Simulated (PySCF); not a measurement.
Gas-phase reaction: 2 C₄H₈ (1-butene) → C₄H₆ (butadiene) + C₄H₁₀ (isobutane)

Method: PySCF energies plus ideal-gas RRHO corrections (1 bar). Table values come from the NASA 1993 polynomials. S°(298 K) at PBE0/def2-TZVP differs from the NASA 1993 table for C₄H₈ (1-butene) (-15 J/mol/K); whether the harmonic model or the table's entry is off was not settled. † marks an energy on the PBE0/def2-TZVP geometry and frequencies; other levels use their own. MP2 freezes the core. 6-31G* has spherical d functions here. All species are closed-shell singlets. B3LYP is the form with VWN-RPA correlation. MP2 isn't extrapolated to the basis-set limit; its ΔH°(298 K) is -28.0 kJ in def2-SVP and -26.2 kJ in def2-TZVPP. The harmonic model lacks anharmonicity and excited electronic states, which grow with temperature; levels with a mode under 35 cm⁻¹ are left out. Internal rotation in C₄H₈ (1-butene), C₄H₆ (butadiene), C₄H₁₀ (isobutane) is treated as a harmonic vibration of one conformer, which makes the entropy rough.

ΔH° and ΔS° at 298 K: table -24 kJ, -41 J/K; B3LYP/6-31G* -28 kJ, -17 J/K; M06-2X/def2-TZVP† -20 kJ, -16 J/K; MP2/def2-SVP† -28 kJ, -16 J/K.

Q: With the heat capacities included, give log10 K at 500, 800, 1000, 1400, 1800 K for each.

A: 
| T (K) | table | B3LYP/6-31G* | M06-2X/def2-TZVP† | MP2/def2-SVP† |
|---|---|---|---|---|
| 500 | 0.4 | 2.0 | 1.3 | 2.1 |
| 800 | -0.4 | 0.9 | 0.5 | 1.0 |
| 1000 | -0.6 | 0.6 | 0.3 | 0.7 |
| 1400 | -0.8 | 0.2 | 0.0 | 0.3 |
| 1800 | -0.9 | 0.0 | -0.2 | 0.1 |
Ten kJ in ΔG° is worth 1.04 decades in K at 500 K and 0.29 at 1800 K. Holding ΔH° and ΔS° at their 298 K values would give -1.5 (table), -0.1 (B3LYP/6-31G*), -0.3 (M06-2X/def2-TZVP†) at 1800 K.
